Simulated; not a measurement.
Program: an electronic-structure code.

Input:

```yaml
crystal:
  periodic: [false, false, false]
  atoms:
    - { symbol: B, position_ang: [0.218017, -0.457732, 0.16161] }
    - { symbol: H, position_ang: [0.974994, -0.907331, 1.009835] }
    - { symbol: O, position_ang: [0.612252, -0.300941, -1.133417] }
    - { symbol: H, position_ang: [1.55704, -0.503549, -1.254812] }
    - { symbol: H, position_ang: [-0.964919, -0.263834, 0.383086] }
    - { symbol: S, position_ang: [0.652609, 2.265336, 1.410792] }
    - { symbol: H, position_ang: [-0.070457, 1.682378, 2.405574] }
    - { symbol: H, position_ang: [-0.477835, 2.598971, 0.730531] }
basis:
  gaussian: { orbitals: def2-SVP }
hamiltonian:
  xc: pbe
neb:
  order_check: false
  images: 6
  f_tol: 0.03
  max_iterations: 8
  climbing: false
  final_atoms:
    - { symbol: B, position_ang: [-0.14358234, 0.39424979, -0.57570009] }
    - { symbol: H, position_ang: [0.70788592, -0.02535672, 3.8400881] }
    - { symbol: O, position_ang: [1.05051561, 0.24430442, -1.21603168] }
    - { symbol: H, position_ang: [1.05693037, -0.53449029, -1.80110375] }
    - { symbol: H, position_ang: [-1.0810989, -0.3672302, -0.7334857] }
    - { symbol: S, position_ang: [-0.39429307, 1.77546438, 0.57035565] }
    - { symbol: H, position_ang: [0.85487019, 2.30604497, 0.42792065] }
    - { symbol: H, position_ang: [0.45047321, 0.32031165, 3.20115582] }
  initial_path: idpp
  relax_end_points: true
```

Launched with:

```bash
$ dft run input.yaml --threads 1 --pin off --max-ram 2048MiB --backend cpu --events-out ev --progress --plain --runs-dir out
```

Does this input run?

The input was rejected before any iteration.

```
Error: invalid value for `basis.gaussian`: such a run doesn't read neb.relax_end_points; remove what it names
```

Time and hardware: the PBE/def2-SVP path search behind this (8 atoms in its input) lasted 0.03 s of wall time on one thread of Arm Neoverse V1. The host was shared, so the time is rough. The program was a development build.
